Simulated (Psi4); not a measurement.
# C4H5N ((Z)-2-Butenenitrile) at 3 levels

Wanted: a comparison of 3 runs (M06-L/6-31G*, PBE/6-31G*, r2SCAN/6-31G*) of C4H5N ((Z)-2-Butenenitrile). 

The calculation is run with Psi4 1.11.

### Step 1. The structure to begin with

C4H5N: 10 atoms, total charge 0, spin state singlet. As SMILES, `C/C=C\C#N`. The C3–C4 distance was set to 2.133 Å, away from the relaxed value. At this shape a bond of the SMILES string is far longer than usual.

Bond lengths: C1–C2 1.482 Å, C2–C3 1.335 Å, C4–N5 1.153 Å, C1–H6 1.090 Å, C1–H7 1.094 Å, C1–H8 1.094 Å, C2–H9 1.087 Å, C3–H10 1.084 Å. Angles: C1–C2–C3 125.9°, C1–C2–H9 117.0°, C3–C2–H9 117.1°, C2–C1–H6 112.1°, C2–C1–H7 110.3°, C2–C1–H8 110.3°, C2–C3–H10 121.1°, H6–C1–H7 108.8°, H6–C1–H8 108.8°, H7–C1–H8 106.5°. A long bond or contact: C3–C4 2.133 Å.

### Step 2. Energy and gradient at M06-L/6-31G(d) (spherical functions) (run 1)

Input file c4h5n.py:

```python
import psi4

psi4.set_memory('2200 MB')
psi4.set_num_threads(1)
psi4.set_output_file('psi4.out', False)

mol = psi4.geometry("""
C
C 1 1.482328
C 2 1.334918 1 125.92165
C 3 2.1327 2 122.78212 1 0.00116
N 4 1.152641 2 159.18027 3 179.99961
H 1 1.09025 2 112.09218 3 -0.03237
H 1 1.094379 6 108.75179 2 -122.20939
H 1 1.094379 6 108.75359 7 -115.57662
H 2 1.086628 3 117.07926 4 179.9989
H 3 1.083915 2 121.09438 9 -0.00034
units angstrom
symmetry c1
""")

options = {'basis': '6-31G*', 'puream': True, 'e_convergence': 1e-09, 'd_convergence': 1e-08, 'scf_type': 'pk', 'dft_radial_points': 99, 'dft_spherical_points': 590}
psi4.set_options(options)

energy_value = psi4.gradient("m06-l", molecule=mol)
print('gradient / Eh bohr^-1')
print(energy_value.np.round(6))
for k, v in sorted(psi4.core.scalar_variables().items()):
    print(f'{k:45s} {v:18.10f}')
```

Started as:

```sh
$ python c4h5n.py
```

psi4.out:

```text
[...]
  Running in c1 symmetry.
[...]
  Nuclear repulsion =  130.496294969185243
[...]
  Multiplicity = 1
[...]
  Nalpha       = 18
  Nbeta        = 18
[...]
    Number of basis functions: 80
[...]
   @RKS iter   1:  -209.65650055917246   -6.89982e-01   1.02639e-02 DIIS/ADIIS
[...]
   @RKS iter  14:  -210.00866452620255   -6.25278e-13   1.20748e-09 DIIS
[...]
  @RKS Final Energy:  -210.00866452620255
   => Energetics <=
    Nuclear Repulsion Energy =            130.4962949691852430
    One-Electron Energy =                -539.8608579616463885
    Two-Electron Energy =                 229.5807999744142762
    DFT Exchange-Correlation Energy =     -30.2249015081556536
    Empirical Dispersion Energy =           0.0000000000000000
    VV10 Nonlocal Energy =                  0.0000000000000000
    Total Energy =                       -210.0086645262025513
[...]
 Multipole Moments:
 ------------------------------------------------------------------------------------
     Multipole            Electronic (a.u.)      Nuclear  (a.u.)        Total (a.u.)
 ------------------------------------------------------------------------------------
 L = 1.  Multiply by 2.5417464519 to convert [e a0] to [Debye]
 Dipole X            :          0.0001283           -0.0002171           -0.0000888
 Dipole Y            :         -5.4590371            7.5791542            2.1201171
 Dipole Z            :          2.1846219           -1.8564877            0.3281342
 Magnitude           :                                                    2.1453598
[...]
  -Total Gradient:
     Atom            X                  Y                   Z
    ------   -----------------  -----------------  -----------------
       1       -0.000000315943    -0.005444996629     0.000733906983
       2       -0.000002301260     0.037891931327     0.011912772585
       3       -0.000001731318     0.026038261880     0.023279728862
       4        0.000001363979    -0.121721424727    -0.045694040705
       5       -0.000000620916     0.041926498293     0.016067728181
       6        0.000000034268     0.002596817243    -0.000576749104
       7        0.001412818538    -0.000639754409     0.001711505114
       8       -0.001411015045    -0.000638032728     0.001709801486
       9        0.000001123335    -0.001022745917    -0.006657012557
      10        0.000000297841     0.021015685842    -0.002470076234
[...]
```

Standard output:

```text
gradient / Eh bohr^-1
[[-0.00000e+00 -5.44500e-03  7.34000e-04]
 [-2.00000e-06  3.78920e-02  1.19130e-02]
 [-2.00000e-06  2.60380e-02  2.32800e-02]
 [ 1.00000e-06 -1.21721e-01 -4.56940e-02]
 [-1.00000e-06  4.19260e-02  1.60680e-02]
 [ 0.00000e+00  2.59700e-03 -5.77000e-04]
 [ 1.41300e-03 -6.40000e-04  1.71200e-03]
 [-1.41100e-03 -6.38000e-04  1.71000e-03]
 [ 1.00000e-06 -1.02300e-03 -6.65700e-03]
 [ 0.00000e+00  2.10160e-02 -2.47000e-03]]
CURRENT ENERGY                                   -210.0086645262
CURRENT REFERENCE ENERGY                         -210.0086645262
DD SOLVATION ENERGY                                 0.0000000000
DFT FUNCTIONAL TOTAL ENERGY                      -210.0086645262
DFT TOTAL ENERGY                                 -210.0086645262
DFT VV10 ENERGY                                     0.0000000000
DFT XC ENERGY                                     -30.2249015082
GRID ELECTRONS ALPHA                               18.0000000887
GRID ELECTRONS BETA                                18.0000000887
GRID ELECTRONS TOTAL                               36.0000001774
NUCLEAR REPULSION ENERGY                          130.4962949692
ONE-ELECTRON ENERGY                              -539.8608579616
PCM POLARIZATION ENERGY                             0.0000000000
PE ENERGY                                           0.0000000000
SCF ITERATION ENERGY                             -210.0086645262
SCF ITERATIONS                                     14.0000000000
SCF TOTAL ENERGY                                 -210.0086645262
TWO-ELECTRON ENERGY                               229.5807999744
XC GRID RADIAL POINTS                              99.0000000000
XC GRID SPHERICAL POINTS                          590.0000000000
XC GRID TOTAL POINTS                           547179.0000000000
```

Run time: 30 s. Hardware: 1 thread of AMD EPYC 9R45 (Zen 5), shared host; peak memory 1.6 GiB.

### Step 3. A single-point energy at PBE/6-31G(d) (spherical functions) (run 2)

Input file job.dat:

```
memory 2.2 GB

molecule {
  0 1
  C     -0.93944711    -2.44955938     1.48590488
  C      1.65682872    -1.44303455     1.79077440
  C      2.60320356     0.58647461     0.62925423
  C      0.46472145     2.81353764    -1.96106329
  N     -0.67189212     4.03165510    -3.36418493
  H     -2.05542487    -1.32778016     0.16646031
  H     -0.87648143    -4.40302597     0.80993095
  H     -1.91144664    -2.49115225     3.31085119
  H      2.90179919    -2.44950269     3.07671413
  H      4.53083759     1.19345464     0.96294207
  units au
  symmetry c1
  no_reorient
  no_com
}

set globals {
  basis                6-31G*
  reference            rks
  puream               true
  e_convergence        1e-09
  d_convergence        1e-08
  scf_type             pk
  dft_radial_points    99
  dft_spherical_points 590
}

energy('pbe')
print_variables()
```

Started as:

```sh
$ psi4 -i job.dat -o job.out -n 1
```

job.out:

```text
[...]
  Running in c1 symmetry.
[...]
  Nuclear repulsion =  130.496292246867768
[...]
  Multiplicity = 1
[...]
  Nalpha       = 18
  Nbeta        = 18
[...]
    Number of basis functions: 80
[...]
   @RKS iter   1:  -209.31843790124324   -4.89586e-01   1.15779e-02 ADIIS/DIIS
[...]
   @RKS iter  14:  -209.76524668221751   -2.10321e-12   2.10345e-09 DIIS
[...]
    Orbital Energies [Eh]
    ---------------------
    Doubly Occupied:
       1A    -13.988635     2A     -9.979685     3A     -9.940311
       4A     -9.935595     5A     -9.906856     6A     -0.807456
       7A     -0.749172     8A     -0.647626     9A     -0.517871
      10A     -0.456151    11A     -0.396334    12A     -0.391579
      13A     -0.357780    14A     -0.352428    15A     -0.290822
      16A     -0.287996    17A     -0.286126    18A     -0.258818
[...]
  @RKS Final Energy:  -209.76524668221751
   => Energetics <=
    Nuclear Repulsion Energy =            130.4962922468677675
    One-Electron Energy =                -539.9713275594212973
    Two-Electron Energy =                 229.6732933173424556
    DFT Exchange-Correlation Energy =     -29.9635046870064450
    Empirical Dispersion Energy =           0.0000000000000000
    VV10 Nonlocal Energy =                  0.0000000000000000
    Total Energy =                       -209.7652466822175086
[...]
 Multipole Moments:
 ------------------------------------------------------------------------------------
     Multipole            Electronic (a.u.)      Nuclear  (a.u.)        Total (a.u.)
 ------------------------------------------------------------------------------------
 L = 1.  Multiply by 2.5417464519 to convert [e a0] to [Debye]
 Dipole X            :        -19.9037362           20.5978787            0.6941426
 Dipole Y            :        -17.1558438           15.7880892           -1.3677547
 Dipole Z            :          4.8875028           -3.5531745            1.3343283
 Magnitude           :                                                    2.0329827
[...]
```

Run time: 13 s. Hardware: 1 thread of AMD EPYC 9R45 (Zen 5), shared host; peak memory 1.3 GiB.

### Step 4. Energy and forces at r2SCAN/6-31G(d) (spherical functions) (run 3)

Input file c4h5n.xyz:

```xyz
10
C4H5N
C     -0.497134    -1.296251     0.786307
C      0.876756    -0.763621     0.947637
C      1.377556     0.310349     0.332987
C      0.245920     1.488860    -1.037750
N     -0.355550     2.133460    -1.780250
H     -1.087684    -0.702631     0.088087
H     -0.463814    -2.329981     0.428597
H     -1.011494    -1.318261     1.752027
H      1.535566    -1.296221     1.628127
H      2.397616     0.631549     0.509567
```

Input file job.py:

```python
import psi4

psi4.set_memory(2200000000)
psi4.set_num_threads(1)
psi4.set_output_file('c4h5n.out', False)

with open('c4h5n.xyz') as f:
    atoms = ''.join(f.readlines()[2:])
m = psi4.geometry('0 1\n' + atoms + 'symmetry c1\nno_reorient\nno_com')

options = {'puream': True, 'e_convergence': 1e-09, 'd_convergence': 1e-08, 'scf_type': 'pk', 'dft_radial_points': 99, 'dft_spherical_points': 590}
psi4.set_options(options)

E, wfn = psi4.gradient('r2scan/6-31G*', molecule=m, return_wfn=True)
psi4.oeprop(wfn, 'DIPOLE', 'LOWDIN_CHARGES', 'WIBERG_LOWDIN_INDICES')
print('gradient / Eh bohr^-1')
print(E.np.round(6))
print(f'energy = {wfn.energy():.10f} Eh')
```

Started as:

```sh
$ python job.py
```

c4h5n.out:

```text
[...]
  Running in c1 symmetry.
[...]
  Nuclear repulsion =  130.496292167782286
[...]
  Multiplicity = 1
[...]
  Nalpha       = 18
  Nbeta        = 18
[...]
    Number of basis functions: 80
[...]
   @RKS iter   1:  -209.53934533735395   -6.45313e-01   1.05026e-02 DIIS/ADIIS
[...]
   @RKS iter  13:  -209.90391813635750   -1.38130e-11   9.31321e-09 DIIS
[...]
  @RKS Final Energy:  -209.90391813635750
   => Energetics <=
    Nuclear Repulsion Energy =            130.4962921677822862
    One-Electron Energy =                -539.8064340912150101
    Two-Electron Energy =                 229.4990243994422769
    DFT Exchange-Correlation Energy =     -30.0928006123670215
    Empirical Dispersion Energy =           0.0000000000000000
    VV10 Nonlocal Energy =                  0.0000000000000000
    Total Energy =                       -209.9039181363575040
[...]
  -Total Gradient:
     Atom            X                  Y                   Z
    ------   -----------------  -----------------  -----------------
       1        0.004535613047     0.005506189857    -0.002338001652
       2        0.017035712708    -0.022722420833     0.024445289762
       3        0.026571514890    -0.014204072146     0.021875404989
       4       -0.067281204211     0.072318122602    -0.083220222183
       5        0.021604081129    -0.022866239112     0.026450056603
       6       -0.000331640142    -0.002582560515     0.001839491701
       7        0.000362567140     0.002744418422     0.001070309527
       8        0.001783601014     0.000113442669    -0.002364633983
       9       -0.006717880673    -0.001307964344    -0.001779525414
      10        0.002207168598    -0.016810523809     0.013782168456
[...]
 Multipole Moments:
 ------------------------------------------------------------------------------------
     Multipole            Electronic (a.u.)      Nuclear  (a.u.)        Total (a.u.)
 ------------------------------------------------------------------------------------
 L = 1.  Multiply by 2.5417464519 to convert [e a0] to [Debye]
 Dipole X            :        -19.8614294           20.5978787            0.7364493
 Dipole Y            :        -17.2272202           15.7880892           -1.4391311
 Dipole Z            :          4.9596584           -3.5531746            1.4064838
 Magnitude           :                                                    2.1428141
[...]
```

The script printed:

```text
gradient / Eh bohr^-1
[[ 0.004536  0.005506 -0.002338]
 [ 0.017036 -0.022722  0.024445]
 [ 0.026572 -0.014204  0.021875]
 [-0.067281  0.072318 -0.08322 ]
 [ 0.021604 -0.022866  0.02645 ]
 [-0.000332 -0.002583  0.001839]
 [ 0.000363  0.002744  0.00107 ]
 [ 0.001784  0.000113 -0.002365]
 [-0.006718 -0.001308 -0.00178 ]
 [ 0.002207 -0.016811  0.013782]]
energy = -209.9039181364 Eh
```

It took 32 s on 1 thread of AMD EPYC 9R45 (Zen 5), shared host; peak memory 1.6 GiB.

### Step 5. Overview of the runs

```tsv
run	level	task	properties	energy (Eh)	dipole moment (D)	HOMO energy (eV)	LUMO energy (eV)	wall time
1	M06-L/6-31G* (spherical functions)	gradient	–	-210.008665	5.45	-7.36	-2.93	30 s
2	PBE/6-31G* (spherical functions)	energy	–	-209.765247	5.17	-7.04	-3.04	13 s
3	r2SCAN/6-31G* (spherical functions)	gradient	(dipole, lowdin, wiberg)	-209.903918	5.45	-7.39	-2.98	32 s
```

### Step 6. Outcome

```
                       quantity          value
            run 3: total energy  -209.90392 Eh
           run 3: dipole moment         5.45 D
             run 3: HOMO energy       -7.39 eV
             run 3: LUMO energy       -2.98 eV
           run 3: HOMO–LUMO gap        4.40 eV
run 3: largest force on an atom     6.642 eV/Å
```

The dipole moment (its size) runs from 5.17 D (PBE/6-31G*) to 5.45 D (M06-L/6-31G*). The HOMO–LUMO gap runs from 4.00 eV (PBE/6-31G*) to 4.44 eV (M06-L/6-31G*). Totals of different functionals can't be ranked against each other. In all runs a closed-shell determinant meets a far-stretched bond; if it breaks into open shells, such a determinant describes it badly, and no broken-symmetry solution was shown. All runs together took 74 s, the longest 32 s.
